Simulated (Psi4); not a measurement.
**SiNH4 (SMILES [NH][SiH3]): U-wB97X-V/def2-TZVP**

Aim: the vertical doublet–quartet gap of SiNH4 at U-wB97X-V/def2-TZVP, from 2 runs. 

Program for the calculation: Psi4 1.11.

1 further run of the same task is left out (set aside as unsound or not needed). Runs told in other sessions of the task aren't counted.

## 1. The structure to begin with

The species is SiNH4 (6 atoms), meant as a doublet with charge 0. As SMILES, `[NH][SiH3]`. The coordinates come from a PBE0-D4/def2-TZVP relaxation.

Bond lengths: N1–Si2 1.753 Å, N1–H3 1.023 Å, Si2–H4 1.491 Å, Si2–H5 1.491 Å, Si2–H6 1.481 Å. Angles: N1–Si2–H4 110.8°, N1–Si2–H5 109.1°, N1–Si2–H6 109.3°, Si2–N1–H3 111.9°, H4–Si2–H5 108.6°, H4–Si2–H6 109.5°, H5–Si2–H6 109.5°.

## 2. The energy at U-wB97X-V/def2-TZVP

File h4nsi.json:

```json
{
 "schema_name": "qcschema_input",
 "schema_version": 1,
 "molecule": {
  "schema_name": "qcschema_molecule",
  "schema_version": 2,
  "symbols": ["N", "Si", "H", "H", "H", "H"],
  "geometry": [1.11890684, -1.57829926, 1.71870591, -0.38493721, 0.6568688, -0.20786987, 1.74383927, -3.10047365, 0.70430093, -2.47667506, -0.53346968, -1.67335248, 1.49193878, 1.72305228, -2.01992825, -1.41370411, 2.71137904, 1.39121637],
  "molecular_charge": 0,
  "molecular_multiplicity": 2,
  "fix_symmetry": "c1"
 },
 "driver": "energy",
 "model": {
  "method": "wb97x-v",
  "basis": "def2-TZVP"
 },
 "keywords": {
  "reference": "uks",
  "puream": true,
  "e_convergence": 1e-09,
  "d_convergence": 1e-08,
  "scf_type": "pk",
  "dft_radial_points": 99,
  "dft_spherical_points": 590,
  "maxiter": 100
 }
}
```

Command:

```console
$ psi4 --qcschema h4nsi.json -n 1 --memory 2200MB
```

stdout:

```text
[...]
  Running in c1 symmetry.
[...]
  Nuclear repulsion =   56.674425183042295
[...]
  Multiplicity = 2
[...]
  Nalpha       = 13
  Nbeta        = 12
[...]
    Number of basis functions: 92
[...]
   @UKS iter   1:  -346.36624651918117   -5.63739e-01   6.48442e-03 ADIIS/DIIS
[...]
   @UKS iter  15:  -346.55032794824308   -8.69704e-12   6.72623e-09 DIIS
[...]
   @S^2 Observed:                7.536002798E-01
[...]
    Orbital Energies [Eh]
    ---------------------
    Alpha Occupied:
       1A    -66.141173     2A    -14.432496     3A     -5.393169
       4A     -3.743305     5A     -3.742644     6A     -3.742077
       7A     -0.974170     8A     -0.663447     9A     -0.544802
      10A     -0.490093    11A     -0.464205    12A     -0.408677
      13A     -0.406318
    Alpha Virtual:
      14A      0.079176    15A      0.130483    16A      0.137222
      17A      0.148386    18A      0.160801    19A      0.239952
      20A      0.246148    21A      0.306302    22A      0.311578
      23A      0.324095    24A      0.345310    25A      0.375446
[...]
  @UKS Final Energy:  -346.55032794824308
   => Energetics <=
    Nuclear Repulsion Energy =             56.6744251830422954
    One-Electron Energy =                -590.3490145223809122
    Two-Electron Energy =                 208.3191774687747966
    DFT Exchange-Correlation Energy =     -21.2983321668430392
    Empirical Dispersion Energy =           0.0000000000000000
    VV10 Nonlocal Energy =                  0.1034160891637401
    Total Energy =                       -346.5503279482430798
  UHF NO Occupations:
  HONO-2 :   11  A 1.9995445
  HONO-1 :   12  A 1.9992366
[...]
 Multipole Moments:
 ------------------------------------------------------------------------------------
     Multipole            Electronic (a.u.)      Nuclear  (a.u.)        Total (a.u.)
 ------------------------------------------------------------------------------------
 L = 1.  Multiply by 2.5417464519 to convert [e a0] to [Debye]
 Dipole X            :          0.5016748           -0.5146409           -0.0129660
 Dipole Y            :         -0.6984246            0.5335579           -0.1648667
 Dipole Z            :          0.9790354           -1.5189854           -0.5399500
 Magnitude           :                                                    0.5647080
[...]
```

The result, in JSON:

```text
{
 "driver": "energy",
 "model": {
  "method": "wb97x-v",
  "basis": "def2-TZVP"
 },
 "success": true,
 "return_result": -346.5503279482431,
 "properties": {
  "calcinfo_nbasis": 92,
  "calcinfo_nmo": 92,
  "calcinfo_nalpha": 13,
  "calcinfo_nbeta": 12,
  "calcinfo_natom": 6,
  "nuclear_repulsion_energy": 56.674425183042295,
  "return_energy": -346.5503279482431,
  "scf_one_electron_energy": -590.3490145223809,
  "scf_two_electron_energy": 208.3191774687748,
  "scf_vv10_energy": 0.10341608916374005,
  "scf_xc_energy": -21.29833216684304,
  "scf_dipole_moment": [-0.012966048841799749, -0.16486667491348572, -0.5399499984532214],
  "scf_total_energy": -346.5503279482431,
  "scf_iterations": 15
 }
}
```

It took 3.8 min on 1 thread of Intel Xeon Platinum 8175M at 2.50GHz (Skylake/Cascade Lake), shared host; peak memory 1.2 GiB.

## 3. The quartet at the same level

h4nsi.json, as its differences from that of step 2:

```diff
@@ -9,4 +9,6 @@
   "molecular_charge": 0,
-  "molecular_multiplicity": 2,
-  "fix_symmetry": "c1"
+  "molecular_multiplicity": 4,
+  "fix_symmetry": "c1",
+  "fix_com": true,
+  "fix_orientation": true
  },
```

Command:

```console
$ psi4 --qcschema h4nsi.json -n 1 --memory 2200MB
```

stdout:

```text
[...]
  Running in c1 symmetry.
[...]
  Nuclear repulsion =   56.674425183042295
[...]
  Multiplicity = 4
[...]
  Nalpha       = 14
  Nbeta        = 11
[...]
    Number of basis functions: 92
[...]
   @UKS iter   1:  -346.16570219539051   -3.63194e-01   5.18213e-03 ADIIS/DIIS
[...]
   @UKS iter  18:  -346.29754533042353   -4.82601e-11   9.00385e-09 DIIS
[...]
   @S^2 Observed:                3.760738631E+00
[...]
    Orbital Energies [Eh]
    ---------------------
    Alpha Occupied:
       1A    -66.159397     2A    -14.573082     3A     -5.411174
       4A     -3.763955     5A     -3.759711     6A     -3.759164
       7A     -1.097617     8A     -0.718416     9A     -0.638790
      10A     -0.571402    11A     -0.570109    12A     -0.464254
      13A     -0.461553    14A     -0.137332
    Alpha Virtual:
      15A      0.094329    16A      0.118924    17A      0.120452
      18A      0.141309    19A      0.231514    20A      0.233300
      21A      0.271613    22A      0.280320    23A      0.290828
      24A      0.312048    25A      0.355012    26A      0.357883
[...]
  @UKS Final Energy:  -346.29754533042353
   => Energetics <=
    Nuclear Repulsion Energy =             56.6744251830422954
    One-Electron Energy =                -588.9973294153451207
    Two-Electron Energy =                 207.1488591409946025
    DFT Exchange-Correlation Energy =     -21.2259876392547895
    Empirical Dispersion Energy =           0.0000000000000000
    VV10 Nonlocal Energy =                  0.1024874001394506
    Total Energy =                       -346.2975453304235316
  UHF NO Occupations:
  HONO-2 :   12  A 1.0000000
  HONO-1 :   13  A 1.0000000
[...]
 Multipole Moments:
 ------------------------------------------------------------------------------------
     Multipole            Electronic (a.u.)      Nuclear  (a.u.)        Total (a.u.)
 ------------------------------------------------------------------------------------
 L = 1.  Multiply by 2.5417464519 to convert [e a0] to [Debye]
 Dipole X            :         -1.5323367            1.7886258            0.2562892
 Dipole Y            :          0.7156949           -1.0514436           -0.3357487
 Dipole Z            :         -7.0563094            7.5229998            0.4666904
 Magnitude           :                                                    0.6294531
[...]
```

The result, in JSON:

```text
{
 "driver": "energy",
 "model": {
  "method": "wb97x-v",
  "basis": "def2-TZVP"
 },
 "success": true,
 "return_result": -346.29754533042353,
 "properties": {
  "calcinfo_nbasis": 92,
  "calcinfo_nmo": 92,
  "calcinfo_nalpha": 14,
  "calcinfo_nbeta": 11,
  "calcinfo_natom": 6,
  "nuclear_repulsion_energy": 56.674425183042295,
  "return_energy": -346.29754533042353,
  "scf_one_electron_energy": -588.9973294153451,
  "scf_two_electron_energy": 207.1488591409946,
  "scf_vv10_energy": 0.10248740013945058,
  "scf_xc_energy": -21.22598763925479,
  "scf_dipole_moment": [0.25628915201145674, -0.33574870351175745, 0.4666903936165552],
  "scf_total_energy": -346.29754533042353,
  "scf_iterations": 18
 }
}
```

It took 5 min on 1 thread of Intel Xeon Platinum 8175M at 2.50GHz (Skylake/Cascade Lake), shared host; peak memory 1.2 GiB.

## 4. What came out

Level: U-wB97X-V/def2-TZVP.

```
                                        quantity          value
                           doublet: total energy  -346.55033 Eh
                          doublet: dipole moment         1.44 D
     doublet: HOMO energy (highest over α and β)      -10.52 eV
      doublet: LUMO energy (lowest over α and β)       -1.23 eV
                                   doublet: ⟨S²⟩          0.754
                           quartet: total energy  -346.29755 Eh
                          quartet: dipole moment         1.60 D
     quartet: HOMO energy (highest over α and β)       -3.74 eV
                                   quartet: ⟨S²⟩          3.761
vertical energy of the quartet above the doublet       6.879 eV
```

**Reading.** At this shape the quartet lies 6.88 eV (664 kJ/mol) above the doublet.
